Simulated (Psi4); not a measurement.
**C2H5B− (SMILES [BH2-]C=C) at U-wB97X-V/aug-cc-pVDZ**

What is the energy change on altering one bond length of C2H5B− at U-wB97X-V/aug-cc-pVDZ? The job is set up through a Python script.

Program for the calculation: Psi4 1.11.

1 further run of the same task is left out (set aside as unsound or not needed).

## Step 1: Starting point

The species is C2H5B− (8 atoms), meant as a doublet with charge -1. As SMILES, `[BH2-]C=C`. The coordinates come from a GFN2-xTB relaxation.

Bond lengths: B1–C2 1.488 Å, C2–C3 1.392 Å, B1–H4 1.207 Å, B1–H5 1.213 Å, C2–H6 1.102 Å, C3–H7 1.088 Å, C3–H8 1.083 Å. Angles: B1–C2–C3 128.9°, B1–C2–H6 118.3°, C3–C2–H6 112.7°, C2–B1–H4 123.0°, C2–B1–H5 121.0°, C2–C3–H7 123.1°, C2–C3–H8 121.5°, H4–B1–H5 116.0°, H7–C3–H8 115.4°.

## Step 2: A single-point energy at U-wB97X-V/aug-cc-pVDZ

Input file calc.py:

```python
import psi4

psi4.set_memory('1600 MB')
psi4.set_num_threads(1)
psi4.set_output_file('output.dat', False)

m = psi4.geometry("""
-1 2
B
C 1 1.487853
C 2 1.391782 1 128.93945
H 1 1.206748 2 122.98677 3 -0.02007
H 1 1.212645 4 115.9743 2 -179.95352
H 2 1.102454 3 112.72067 1 -179.91908
H 3 1.088189 2 123.14615 6 0.39232
H 3 1.082827 7 115.35355 2 -179.52995
units angstrom
symmetry c1
""")

options = {'basis': 'aug-cc-pVDZ', 'reference': 'uks', 'puream': True, 'e_convergence': 1e-09, 'd_convergence': 1e-08, 'scf_type': 'pk', 'dft_radial_points': 99, 'dft_spherical_points': 590, 'maxiter': 200}
psi4.set_options(options)

e, wfn = psi4.energy('wb97x-v', molecule=m, return_wfn=True)
print(f'total energy {e:.8f} hartree = {e * 27.211386:.5f} eV')
```

Launch:

```bash
$ python calc.py
```

output.dat:

```text
[...]
  Running in c1 symmetry.
[...]
  Nuclear repulsion =   57.311991323516210
[...]
  Multiplicity = 2
[...]
  Nalpha       = 12
  Nbeta        = 11
[...]
    Number of basis functions: 114
[...]
   @UKS iter   1:  -103.69983783429309   -7.32561e-01   6.02538e-03 ADIIS/DIIS
[...]
   @UKS iter  15:  -104.00374223575359   -9.46443e-12   6.86187e-09 DIIS
[...]
   @S^2 Observed:                7.696833681E-01
[...]
    Orbital Energies [Eh]
    ---------------------
    Alpha Occupied:
       1A    -10.072644     2A    -10.055743     3A     -6.591015
       4A     -0.674272     5A     -0.507473     6A     -0.394077
       7A     -0.344531     8A     -0.288820     9A     -0.218813
      10A     -0.197524    11A     -0.189459    12A     -0.017335
    Alpha Virtual:
      13A      0.146787    14A      0.152522    15A      0.157250
      16A      0.173917    17A      0.177218    18A      0.177594
      19A      0.217177    20A      0.226901    21A      0.248712
      22A      0.264192    23A      0.271025    24A      0.292872
      25A      0.296223    26A      0.309469    27A      0.325574
[...]
  @UKS Final Energy:  -104.00374223575359
   => Energetics <=
    Nuclear Repulsion Energy =             57.3119913235162102
    One-Electron Energy =                -256.1898441027763056
    Two-Electron Energy =                 106.1310488617237411
    DFT Exchange-Correlation Energy =     -11.3473474335551732
    Empirical Dispersion Energy =           0.0000000000000000
    VV10 Nonlocal Energy =                  0.0904091153379249
    Total Energy =                       -104.0037422357535917
[...]
 Multipole Moments:
 ------------------------------------------------------------------------------------
     Multipole            Electronic (a.u.)      Nuclear  (a.u.)        Total (a.u.)
 ------------------------------------------------------------------------------------
 L = 1.  Multiply by 2.5417464519 to convert [e a0] to [Debye]
 Dipole X            :          0.0033927           -0.0062582           -0.0028655
 Dipole Y            :          0.3027510           -0.5421010           -0.2393500
 Dipole Z            :          0.2256155            0.9002731            1.1258886
 Magnitude           :                                                    1.1510525
[...]
```

Standard output:

```text
total energy -104.00374224 hartree = -2830.08598 eV
```

Wall time 2.1 min (1 thread of AMD EPYC 9R45 (Zen 5), shared host); peak memory 0.86 GiB.

## Step 3: The distorted shape at the same level

Input file c2h5b.xyz:

```xyz
8
C2H5B
B     -0.934606     0.850963    -0.741113
C      0.165764     0.329013     0.113557
C      0.494764    -0.991217     0.406487
H     -1.717566     0.133903    -1.314733
H     -1.092646     2.042963    -0.898173
H      0.838644     1.053703     0.600857
H      1.449170    -1.309590     1.150630
H     -0.074846    -1.819077     0.003117
```

Input file calc.py:

```python
import psi4

psi4.set_memory(1600000000)
psi4.set_num_threads(1)
psi4.core.set_output_file('c2h5b.out', False)

with open('c2h5b.xyz') as f:
    atoms = ''.join(f.readlines()[2:])
m = psi4.geometry('-1 2\n' + atoms + 'symmetry c1')

options = {'basis': 'aug-cc-pVDZ', 'reference': 'uks', 'puream': True, 'e_convergence': 1e-09, 'd_convergence': 1e-08, 'scf_type': 'pk', 'dft_radial_points': 99, 'dft_spherical_points': 590, 'maxiter': 200}
psi4.set_options(options)

energy_value = psi4.energy('wb97x-v')
print(f'total energy {energy_value:.8f} hartree = {energy_value * 27.211386:.5f} eV')
```

Launch:

```bash
$ python calc.py
```

c2h5b.out:

```text
[...]
  Running in c1 symmetry.
[...]
  Nuclear repulsion =   56.777569513448462
[...]
  Multiplicity = 2
[...]
  Nalpha       = 12
  Nbeta        = 11
[...]
    Number of basis functions: 114
[...]
   @UKS iter   1:  -103.68045728665312   -7.67615e-01   6.06086e-03 DIIS/ADIIS
[...]
   @UKS iter  15:  -103.99274093900080   -8.55493e-12   6.55951e-09 DIIS
[...]
   @S^2 Observed:                7.701839846E-01
[...]
    Orbital Energies [Eh]
    ---------------------
    Alpha Occupied:
       1A    -10.091439     2A    -10.058674     3A     -6.593433
       4A     -0.672311     5A     -0.500449     6A     -0.395654
       7A     -0.330665     8A     -0.290178     9A     -0.216909
      10A     -0.199431    11A     -0.192131    12A     -0.019366
    Alpha Virtual:
      13A      0.147223    14A      0.152621    15A      0.156782
      16A      0.173927    17A      0.176700    18A      0.177702
      19A      0.216748    20A      0.226309    21A      0.248148
      22A      0.264188    23A      0.270303    24A      0.292482
      25A      0.295165    26A      0.309328    27A      0.324791
[...]
  @UKS Final Energy:  -103.99274093900080
   => Energetics <=
    Nuclear Repulsion Energy =             56.7775695134484621
    One-Electron Energy =                -255.1097918412196748
    Two-Electron Energy =                 105.5559919606688624
    DFT Exchange-Correlation Energy =     -11.3068482514693187
    Empirical Dispersion Energy =           0.0000000000000000
    VV10 Nonlocal Energy =                  0.0903376795708700
    Total Energy =                       -103.9927409390007966
[...]
 Multipole Moments:
 ------------------------------------------------------------------------------------
     Multipole            Electronic (a.u.)      Nuclear  (a.u.)        Total (a.u.)
 ------------------------------------------------------------------------------------
 L = 1.  Multiply by 2.5417464519 to convert [e a0] to [Debye]
 Dipole X            :          0.0787910            0.6078140            0.6866050
 Dipole Y            :          0.2888087           -0.8581482           -0.5693395
 Dipole Z            :          0.0451899            0.4990548            0.5442448
 Magnitude           :                                                    1.0448810
[...]
```

On the terminal:

```text
total energy -103.99274094 hartree = -2829.78661 eV
```

Run time: 2.1 min. Hardware: 1 thread of AMD EPYC 9R45 (Zen 5), shared host; peak memory 0.86 GiB.

## Step 4: Summary of results

Level: U-wB97X-V/aug-cc-pVDZ.

| quantity | value |
| --- | --- |
| first shape: total energy | -104.00374 Eh |
| first shape: HOMO energy (highest over α and β) | -0.47 eV |
| first shape: LUMO energy (lowest over α and β) | 3.99 eV |
| first shape: ⟨S²⟩ | 0.770 |
| distorted shape: total energy | -103.99274 Eh |
| distorted shape: HOMO energy (highest over α and β) | -0.53 eV |
| distorted shape: LUMO energy (lowest over α and β) | 4.01 eV |
| distorted shape: ⟨S²⟩ | 0.770 |
| energy change with the C3–H7 bond stretched from 1.088 to 1.251 Å | 0.299 eV |

What this shows: With the C3–H7 bond stretched from 1.088 to 1.251 Å the energy rises by 0.30 eV (28.9 kJ/mol). The first shape isn't relaxed at this level, so the change isn't measured from a minimum.
